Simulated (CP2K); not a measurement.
# C3H4F2 (SMILES C/C(F)=C/F): B3LYP/6-31G(d) (spherical functions)

Aim: the vertical singlet–triplet gap of C3H4F2 at B3LYP/6-31G* (spherical functions), from 2 runs. 

The calculation is run with CP2K 2026.2.

4 further runs of the same task are left out: 2 that didn't finish, 2 set aside as unsound or not needed.

## 1. The structure to begin with

The species is C3H4F2 (9 atoms), meant as a singlet with charge 0. SMILES: `C/C(F)=C/F`. The shape is that of a PBE0-D4/def2-TZVP optimisation.

Bond lengths: C1–C2 1.478 Å, C2–F3 1.339 Å, C2–C4 1.324 Å, C4–F5 1.333 Å, C1–H6 1.093 Å, C1–H7 1.093 Å, C1–H8 1.090 Å, C4–H9 1.081 Å. Some angles: C1–C2–F3 114.4°, C1–C2–C4 126.0°, F3–C2–C4 119.7°, C2–C4–F5 122.3°, C2–C1–H6 110.5°, C2–C1–H7 110.5°, C2–C1–H8 110.6°, C2–C4–H9 123.1°, F5–C4–H9 114.6°, H6–C1–H7 107.8°.

## 2. The energy at B3LYP/6-31G(d) (spherical functions)

Contents of molecule.xyz:

```xyz
9

C      0.766000    -0.538500     0.678800
C      0.118800     0.302000    -0.350000
F      0.973700     0.962100    -1.142100
C     -1.184900     0.440400    -0.533100
F     -1.690600     1.221500    -1.488200
H      1.405700    -1.291600     0.210700
H      1.392600     0.072900     1.333800
H      0.016700    -1.045800     1.286400
H     -1.924000    -0.065400     0.072700
```

Contents of mol.inp:

```
&GLOBAL
  PROJECT_NAME mol
  RUN_TYPE ENERGY
  PRINT_LEVEL MEDIUM
&END
&FORCE_EVAL
  METHOD QUICKSTEP
  &DFT
    BASIS_SET_FILE_NAME ./6_31gs.basis
    POTENTIAL_FILE_NAME POTENTIAL
    CHARGE 0
    MULTIPLICITY 1
    ! Quickstep
    &QS
      METHOD GAPW
      EPS_DEFAULT 1.0E-10
    &END
    ! real-space grids
    &MGRID
      CUTOFF 280
      REL_CUTOFF 50
      NGRIDS 4
    &END
    &POISSON
      PERIODIC NONE
      POISSON_SOLVER MULTIPOLE
    &END
    &SCF
      SCF_GUESS ATOMIC
      EPS_SCF 1.0E-07
      MAX_SCF 80
      ADDED_MOS 3
      &DIAGONALIZATION
        ALGORITHM STANDARD
      &END
      &MIXING
        METHOD DIRECT_P_MIXING
        ALPHA 0.4
      &END
    &END
    ! exchange and correlation
    &XC
      &XC_FUNCTIONAL
        &HYB_GGA_XC_B3LYP
        &END
      &END
      ! exact exchange
      &HF
        FRACTION 0.2
        &SCREENING
          EPS_SCHWARZ 1.0E-10
          SCREEN_ON_INITIAL_P F
        &END
        &INTERACTION_POTENTIAL
          POTENTIAL_TYPE COULOMB
        &END
        &MEMORY
          MAX_MEMORY 1050
        &END
      &END
    &END
    &PRINT
      &MOMENTS
        PERIODIC F
        REFERENCE COM
        MAX_MOMENT 1
      &END
      &MO ON
        ENERGIES T
        OCCUPATION_NUMBERS T
        NDIGITS 6
        &EACH
          QS_SCF 0
        &END
        ADD_LAST NUMERIC
      &END
      &LOWDIN ON
      &END
      &HIRSHFELD OFF
      &END
    &END
  &END
  ! structure
  &SUBSYS
    &CELL
      ABC [angstrom] 10.3 9.5 9.8
      PERIODIC NONE
    &END
    &TOPOLOGY
      COORD_FILE_NAME molecule.xyz
      COORD_FILE_FORMAT XYZ
      &CENTER_COORDINATES
      &END
    &END
    &KIND C
      BASIS_SET 6-31Gs
      POTENTIAL ALL
      LEBEDEV_GRID 194
      RADIAL_GRID 100
    &END
    &KIND F
      BASIS_SET 6-31Gs
      POTENTIAL ALL
      LEBEDEV_GRID 194
      RADIAL_GRID 100
    &END
    &KIND H
      BASIS_SET 6-31Gs
      POTENTIAL ALL
      LEBEDEV_GRID 194
      RADIAL_GRID 100
    &END
  &END
&END
```

Started as:

```sh
$ OMP_NUM_THREADS=1 cp2k.psmp mol.inp > mol.out
```

The log of the run:

```text
CP2K| version string:                                       CP2K version 2026.2
[...]
 GLOBAL| Method name                                                        CP2K
[...]
 GLOBAL| Run type                                                         ENERGY
[...]
 DFT| Spin restricted Kohn-Sham (RKS) calculation                            RKS
 DFT| Multiplicity                                                             1
[...]
 DFT| Charge                                                                   0
[...]
 FUNCTIONAL| HYB_GGA_XC_B3LYP:
[...]
 QS| Method:                                                                GAPW
[...]
 QS| Density cutoff [a.u.]:                                                140.0
[...]
 QS| Relative density cutoff [a.u.]:                                        25.0
[...]
                             - Atoms:                                          9
[...]
                             - Spherical basis functions:                     78
[...]
 Number of electrons:                                                         40
[...]
     1 P_Mix/Diag. 0.40E+00    2.5     0.49891819      -317.2324040916 -3.17E+02
[...]
    16 DIIS/Diag.  0.11E-06    1.0     0.00000007      -316.3611138038 -4.55E-13
  *** SCF run converged in    16 steps ***
[...]
  Overlap energy of the core charge distribution:               0.00000951894967
  Self energy of the core charge distribution:               -302.10691506222759
  Core Hamiltonian energy:                                    -29.06627708362029
  Hartree energy:                                              77.03307385388194
  Exchange-correlation energy:                                -11.61043132725780
  Hartree-Fock Exchange energy:                                -7.42603498883279
[...]
                     Mulliken Population Analysis
 #  Atom  Element  Kind  Atomic population                           Net charge
       1     C        1          6.535278                             -0.535278
       2     C        1          5.612581                              0.387419
       3     F        2          9.303153                             -0.303153
       4     C        1          5.917045                              0.082955
       5     F        2          9.287123                             -0.287123
       6     H        3          0.824521                              0.175479
       7     H        3          0.824607                              0.175393
       8     H        3          0.833862                              0.166138
       9     H        3          0.861830                              0.138170
 # Total charge                             40.000000                 -0.000000
[...]
  Dipole moment [Debye]
    X=  0.3039315E-01 Y= -0.1550749E+01 Z=  0.1882588E+01  Total=      2.4392383
 ENERGY| Total FORCE_EVAL ( QS ) energy [hartree]           -316.361113803755245
[...]
```

It took 18 s on 1 thread of Arm Neoverse V2, shared host; peak memory 0.56 GiB.

## 3. The triplet at the same level

molecule.xyz is that of step 2.

Contents of mol.inp:

```
&GLOBAL
  PROJECT_NAME mol
  RUN_TYPE ENERGY
  PRINT_LEVEL MEDIUM
&END GLOBAL
&FORCE_EVAL
  METHOD QS
  &DFT
    BASIS_SET_FILE_NAME ./6_31gs.basis
    POTENTIAL_FILE_NAME POTENTIAL
    CHARGE 0
    MULTIPLICITY 3
    SPIN_POLARIZED T
    &QS
      METHOD GAPW
      EPS_DEFAULT 1.0E-10
    &END QS
    &MGRID
      CUTOFF 280
      REL_CUTOFF 50
      NGRIDS 4
    &END MGRID
    &POISSON
      PERIODIC NONE
      POISSON_SOLVER MULTIPOLE
    &END POISSON
    &SCF
      SCF_GUESS ATOMIC
      EPS_SCF 1.0E-07
      MAX_SCF 100
      ADDED_MOS 10
      &DIAGONALIZATION
        ALGORITHM STANDARD
      &END DIAGONALIZATION
      &MIXING
        METHOD DIRECT_P_MIXING
        ALPHA 0.4
      &END MIXING
    &END SCF
    &XC
      &XC_FUNCTIONAL
        &HYB_GGA_XC_B3LYP
        &END HYB_GGA_XC_B3LYP
      &END XC_FUNCTIONAL
      &HF
        FRACTION 0.2
        &SCREENING
          EPS_SCHWARZ 1.0E-10
          SCREEN_ON_INITIAL_P F
        &END SCREENING
        &INTERACTION_POTENTIAL
          POTENTIAL_TYPE COULOMB
        &END INTERACTION_POTENTIAL
        &MEMORY
          MAX_MEMORY 1050
        &END MEMORY
      &END HF
    &END XC
    &PRINT
      &MOMENTS
        PERIODIC F
        REFERENCE COM
        MAX_MOMENT 1
      &END MOMENTS
      &MO ON
        ENERGIES T
        OCCUPATION_NUMBERS T
        NDIGITS 6
        &EACH
          QS_SCF 0
        &END EACH
        ADD_LAST NUMERIC
      &END MO
      &LOWDIN ON
      &END LOWDIN
      &HIRSHFELD OFF
      &END HIRSHFELD
    &END PRINT
  &END DFT
  &SUBSYS
    &CELL
      ABC [angstrom] 10.3 9.5 9.8
      PERIODIC NONE
    &END CELL
    &TOPOLOGY
      COORD_FILE_NAME molecule.xyz
      COORD_FILE_FORMAT XYZ
      &CENTER_COORDINATES
      &END CENTER_COORDINATES
    &END TOPOLOGY
    &KIND C
      BASIS_SET 6-31Gs
      POTENTIAL ALL
      LEBEDEV_GRID 194
      RADIAL_GRID 100
    &END KIND
    &KIND F
      BASIS_SET 6-31Gs
      POTENTIAL ALL
      LEBEDEV_GRID 194
      RADIAL_GRID 100
    &END KIND
    &KIND H
      BASIS_SET 6-31Gs
      POTENTIAL ALL
      LEBEDEV_GRID 194
      RADIAL_GRID 100
    &END KIND
  &END SUBSYS
&END FORCE_EVAL
```

Started as:

```sh
$ OMP_NUM_THREADS=1 cp2k.psmp -i mol.inp -o mol.out
```

The log of the run:

```text
CP2K| version string:                                       CP2K version 2026.2
[...]
 GLOBAL| Method name                                                        CP2K
[...]
 GLOBAL| Run type                                                         ENERGY
[...]
 DFT| Spin unrestricted (spin-polarized) Kohn-Sham calculation               UKS
 DFT| Multiplicity                                                             3
[...]
 DFT| Charge                                                                   0
[...]
 FUNCTIONAL| HYB_GGA_XC_B3LYP:
[...]
 QS| Method:                                                                GAPW
[...]
 QS| Density cutoff [a.u.]:                                                140.0
[...]
 QS| Relative density cutoff [a.u.]:                                        25.0
[...]
                             - Atoms:                                          9
[...]
                             - Spherical basis functions:                     78
[...]
 Number of electrons:                                                         21
[...]
     1 P_Mix/Diag. 0.40E+00    3.2     0.27169180      -317.2636286683 -3.17E+02
[...]
    18 DIIS/Diag.  0.13E-06    1.7     0.00000010      -316.1943095196 -2.84E-13
  *** SCF run converged in    18 steps ***
[...]
  Overlap energy of the core charge distribution:               0.00000951894967
  Self energy of the core charge distribution:               -302.10691506222759
  Core Hamiltonian energy:                                    -28.76104580754486
  Hartree energy:                                              76.90254699836319
  Exchange-correlation energy:                                -11.64505924872185
  Hartree-Fock Exchange energy:                                -7.44107346581895
[...]
  Ideal and single determinant S**2 :                    2.000000       2.006499
[...]
                     Mulliken Population Analysis
 #  Atom  Element  Kind  Atomic population (alpha,beta) Net charge  Spin moment
       1     C        1         3.221573     3.310755    -0.532328    -0.089181
       2     C        1         3.259602     2.381953     0.358445     0.877649
       3     F        2         4.687168     4.597295    -0.284463     0.089873
       4     C        1         3.434507     2.486780     0.078713     0.947727
       5     F        2         4.683024     4.573956    -0.256980     0.109069
       6     H        3         0.446006     0.384837     0.169157     0.061169
       7     H        3         0.446055     0.384888     0.169057     0.061166
       8     H        3         0.420909     0.420083     0.159008     0.000826
       9     H        3         0.401156     0.459454     0.139390    -0.058298
 # Total charge and spin       21.000000    19.000000    -0.000000     2.000000
[...]
  Dipole moment [Debye]
    X= -0.1673780E+00 Y= -0.1271284E+01 Z=  0.1540564E+01  Total=      2.0043737
 ENERGY| Total FORCE_EVAL ( QS ) energy [hartree]           -316.194309519563035
[...]
```

It took 33 s on 1 thread of Arm Neoverse V2, shared host; peak memory 0.67 GiB.

## 4. Outcome

At B3LYP/6-31G* (spherical functions):

| quantity | value |
| --- | --- |
| singlet: total energy | -316.36111 Eh |
| singlet: dipole moment | 2.44 D |
| singlet: HOMO energy | -6.48 eV |
| singlet: LUMO energy | 0.96 eV |
| singlet: HOMO–LUMO gap | 7.43 eV |
| triplet: total energy | -316.19431 Eh |
| triplet: dipole moment | 2.00 D |
| triplet: HOMO energy (highest over α and β) | -2.00 eV |
| triplet: ⟨S²⟩ | 2.006 |
| vertical energy of the triplet above the singlet | 4.539 eV |

In words: At this shape the triplet lies 4.54 eV (438 kJ/mol) above the singlet.
